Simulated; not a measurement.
Gas-phase electronic energies from the program, PBE0-D4/def2-TZVP geometries. CCSD(T)/CBS adds triple-zeta CCSD(T) − MP2 to the extrapolated MP2 energy (def2 sets, frozen cores). Functionals use def2-TZVPP. HSE06 is defined as in plane-wave codes. For Mg outer-core shells are correlated without core-valence functions, which leaves a few kJ/mol of doubt a bond. Each species was taken in one conformer, which may not be the lowest.

Consider the formal exchange of groups at a Mg–C bond: `C[CH2][MgH]` + `CCS` → `[MgH][SH]` + `CCCC`.

`C[CH2][MgH]`:

Cartesian coordinates in Å:
```
C 0.152 0.302 -1.131
C 0.474 -0.387 0.198
Mg -0.872 -0.051 1.774
H -0.818 -0.009 -1.531
H 0.894 0.086 -1.910
H 0.114 1.391 -1.031
H 1.475 -0.084 0.534
H 0.550 -1.471 0.039
H -1.970 0.224 3.058
```

`CCS`:

```xyz
9

C    -0.958   -0.092    0.043
C     0.426    0.504    0.188
S     1.659   -0.202   -0.938
H    -1.321    0.008   -0.981
H    -1.664    0.408    0.713
H    -0.955   -1.156    0.294
H     0.419    1.568   -0.062
H     0.792    0.422    1.213
H     1.602   -1.459   -0.469
```

`[MgH][SH]`:

```xyz
4

Mg    0.430   -0.415   -0.549
S     0.100    0.812    1.362
H     0.692   -1.322   -1.956
H    -1.222    0.925    1.143
```

`CCCC`:

Cartesian coordinates in Å:
```
C 1.547 1.170 0.166
C 0.341 0.347 0.584
C -0.342 -0.346 -0.584
C -1.546 -1.171 -0.165
H 1.263 1.950 -0.547
H 2.019 1.658 1.021
H 2.302 0.544 -0.318
H -0.386 0.990 1.094
H 0.646 -0.406 1.320
H 0.385 -0.988 -1.096
H -0.648 0.407 -1.320
H -2.301 -0.547 0.321
H -1.260 -1.953 0.545
H -2.019 -1.658 -1.022
```

```csv
level,ΔE (kcal/mol)
HSE06-D4,-43.0
BHLYP-D4,-44.8
ωB97X-V,-43.6
r2SCAN0,-45.0
BHLYP,-44.9
CCSD/def2-TZVPP,-44.0
MP2/def2-QZVPP,-43.5
HF/CBS(def2),-47.7
```

Task: What does CCSD(T)/CBS give? (Estimate.)

Result: Computed: -43.1 kcal/mol. The listed levels differ from it by 0.1, -1.7, -0.5, -1.9, -1.8, -0.9, -0.4, -4.6 kcal/mol.

Largest T1 diagnostic among the species: 0.009.

From PBE to PBE0 (25 % exact exchange), in def2-TZVPP and without D4, ΔE moves by −2.2 kcal/mol. Leaving LDA and LC-ωPBE aside and taking each functional with its dispersion term where it has one, the values, not all of them listed here, spread over 4.8 kcal/mol, from r2SCAN0-D4 to BLYP-D4. LDA lies −1.1 kcal/mol from PBE without D4.

CCSD(T)/CBS has its own doubt, a few kJ/mol and more with outer-core shells, so smaller differences from it don't rank the levels.

Wall-clock times of runs on species here (4 to 14 atoms): HSE06-D4/def2-TZVPP single point, 0.8 s on 2 threads; BHLYP-D4/def2-TZVPP single point (4 runs), 0.7 to 3.3 s each on 2 to 4 threads; PBE0-D4/def2-TZVPP single point (4 runs), 0.7 to 3 s each on 2 to 4 threads; wB97X-V/def2-TZVPP single point (4 runs), 1.9 to 8 s each on 2 to 4 threads; PBE0-D4/def2-TZVP relaxation (4 runs), 3.2 to 18 s each on 2 to 4 threads; PBE0-D4/def2-TZVP vibrational analysis (4 runs), 12 s to 3.1 min each on 2 to 4 threads. They ran on AMD EPYC 7R13 or Intel Xeon Platinum 8259CL (where recorded). Some hosts were shared with other jobs. The program was a development build.
